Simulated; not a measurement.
System: C2H4N, charge 0, doublet. C2H4N (SMILES [CH]1CN1, doublet).
B3LYP-D3(BJ)/def2-TZVP minimum from the program:
```
C
H 1 1.0833
H 1 1.0868 2 114.94
C 1 1.4618 2 120.74 3 -154.50
H 4 1.0822 1 130.72 2 143.09
N 4 1.3905 5 126.76 1 -83.72
H 6 1.0168 4 117.12 5 15.52
```
Charge 0, spin multiplicity 2.

Total energies in hartree. Open shells are spin-unrestricted; no spin-orbit coupling. Correlated methods leave the cores frozen. No relativity. Where a partner has so few electrons that a lower coupled-cluster level is exact, that level stands in.

```csv
species,HF/cc-pVTZ,CCSD(T)/cc-pVTZ,HF/cc-pVQZ,CCSD(T)/cc-pVQZ,CCSD(T)/cc-pVDZ,CCSDT(Q)/cc-pVDZ
"1: C2H4N (SMILES N1C[CH]1, doublet)",-132.44916,-133.01189,-132.45850,-133.05161,-132.87527,-132.87709
2: C (triplet),-37.69157,-37.78076,-37.69331,-37.78654,-37.76038,-37.76071
3: N (quartet),-54.40069,-54.51471,-54.40372,-54.52482,-54.47850,-54.47866
4: H (doublet),-0.49981,-0.49981,-0.49995,-0.49995,-0.49928,-0.49928
```

### Question
Work out the atomisation energy (electronic, to ground-state atoms) in kcal/mol: take Hartree-Fock from cc-pVQZ, extrapolate the CCSD(T) correlation energy as X^-3 (X = 3, 4), and add CCSDT(Q) - CCSD(T) in cc-pVDZ. 1 hartree = 627.51 kcal/mol.

### Answer

Species 1: correlation (64·(-0.59311) - 27·(-0.56273))/37 = -0.61528; step -0.00182; E1 = -132.45850 + (-0.61528) + (-0.00182) = -133.07560
Species 2: correlation (64·(-0.09323) - 27·(-0.08919))/37 = -0.09618; step -0.00033; E2 = -37.69331 + (-0.09618) + (-0.00033) = -37.78982
Species 3: correlation (64·(-0.12110) - 27·(-0.11402))/37 = -0.12627; step -0.00016; E3 = -54.40372 + (-0.12627) + (-0.00016) = -54.53015
Species 4: correlation (64·(0.00000) - 27·(0.00000))/37 = 0.00000; step +0.00000; E4 = -0.49995 + (0.00000) + (+0.00000) = -0.49995
-1·E1 +2·E2 +1·E3 +4·E4 = 0.96601 hartree = 606.2 kcal/mol.
